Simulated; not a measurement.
Ideal-gas functions of BH₅SSi (`BS[SiH3]`) at 400 K and 1 bar, from a frequency run at PBE0-D4/def2-TZVP.

Molar mass 76.0 g/mol, point group Cs (symmetry number 1), electronic degeneracy 1, moments of inertia 32.355, 113.491, 139.898 u Å². Harmonic wavenumbers (cm⁻¹, unscaled): 74, 177, 361, 498, 623, 627, 805, 832, 920, 940, 943, 945, 1204, 2236, 2250, 2251, 2591, 2694.

Use S(trans) = R[1.5 ln M + 2.5 ln T − 1.1517]; rotational temperatures θ = 24.2544 K / I; S(rot) = R[ln(√π/σ · √(T³/θAθBθC)) + 1.5]; for each mode x = 1.438777 ν̃/T, S = R[x/(eˣ − 1) − ln(1 − e⁻ˣ)] and H = RT x/(eˣ − 1); 1 cm⁻¹ = 0.0119627 kJ/mol; R = 8.31446 J/(mol·K).

Q: By hand: the entropy, in J/(mol·K).

A: Translation 169.0. Rotation: θ = 0.7496, 0.2137, 0.1734 K, giving 106.9. Vibration, mode by mode: 19.34, 12.21, 6.70, 4.50, 3.15, 3.12, 1.88, 1.74, 1.35, 1.28, 1.27, 1.26, 0.59, 0.02, 0.02, 0.02, 0.01, 0.01, in all 58.5. Electronic 0.0. Sum 334.4 J/(mol·K).

Q: By hand: H − E and G − E in kJ/mol, counted from the electronic energy.

A: Zero-point energy ½ × 20971 × 0.0119627 = 125.4; thermal vibration 12.8; translation, rotation and pV give 4 RT = 13.3. H − E = 151.5 kJ/mol, and G − E = 151.5 − 400 × 334.4/1000 = 17.7 kJ/mol.

Vibration gives 17 % of the entropy, 19.3 J/(mol·K) of it from the mode under 150 cm⁻¹: soft modes count most, and the harmonic formula is weakest for them.

Wall-clock times of runs on this molecule (8 atoms): PBE0-D4/def2-TZVP relaxation, 27 s; PBE0-D4/def2-TZVP vibrational analysis, 72 s. They ran on 2 threads of Arm Neoverse V1. The hosts were shared with other jobs. The program was a development build.
